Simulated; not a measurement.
`C=CC(N)=O` + HCl → `C=CC(=O)Cl` + NH₃  (substitution at a C–N bond)

Computed with an electronic-structure code on PBE0-D4/def2-TZVP structures; ΔE is electronic, products minus reactants. CCSD(T)/CBS adds triple-zeta CCSD(T) − MP2 to the extrapolated MP2 energy (def2 sets, frozen cores). This one scheme is used for every species. Functionals use def2-TZVPP. B3LYP here is the variant with VWN-RPA as its local correlation; programs differ in this. Each species was taken in one conformer, which may not be the lowest.

CCSD(T)/CBS gives +41.0 kJ/mol.

(1) Another level gave +51.8 kJ/mol. Which?
A. B3LYP/def2-TZVPP
B. revPBE/def2-TZVPP
C. PBE/def2-TZVPP
D. BHLYP-D4/def2-TZVPP

(2) What do rigid-rotor, harmonic-oscillator terms from PBE0-D4/def2-TZVP frequencies (298.15 K, 1 bar) make of the CCSD(T)/CBS value? (An estimate is asked.)

Largest T1 diagnostic among the species: 0.015.

Results:

(1) D. BHLYP-D4 51.8, PBE 35.5, revPBE 30.6, B3LYP 41.8 kJ/mol.

(2) Computed: ΔZPE = +3.8 kJ/mol, ΔH = +44.9 kJ/mol, ΔS = 7 J/(mol·K), ΔG = +42.7 kJ/mol.

Leaving LDA and LC-ωPBE aside and taking each functional with its dispersion term where it has one, the values, not all of them listed here, spread over 19.7 kJ/mol, from BLYP-D4 to BHLYP-D4. LDA lies +16.0 kJ/mol from PBE without D4. At CCSD(T), def2-SVP lies +14.0 kJ/mol from the extrapolated value and def2-TZVPP +1.1 kJ/mol. From r2SCAN to r2SCAN0 (25 % exact exchange), in def2-TZVPP and without D4, ΔE moves by +8.2 kJ/mol.

CCSD(T)/CBS has its own doubt, a few kJ/mol and more with outer-core shells, so smaller differences from it don't rank the levels.

Wall times of runs on species here (2 to 10 atoms): BLYP-D4/def2-TZVPP single point (4 runs), 0.2 to 1.6 s each; CCSD(T)/def2-SVP single point (4 runs), 0.1 to 4 s each; PBE0-D4/def2-TZVP relaxation (4 runs), 0.65 to 20 s each; PBE0-D4/def2-TZVP vibrational analysis (4 runs), 1.5 s to 1.8 min each. They ran on 2 to 4 threads of AMD EPYC 7R13 or Arm Neoverse V1 (where recorded). Some hosts were shared, so the times are rough. The program was a development build.
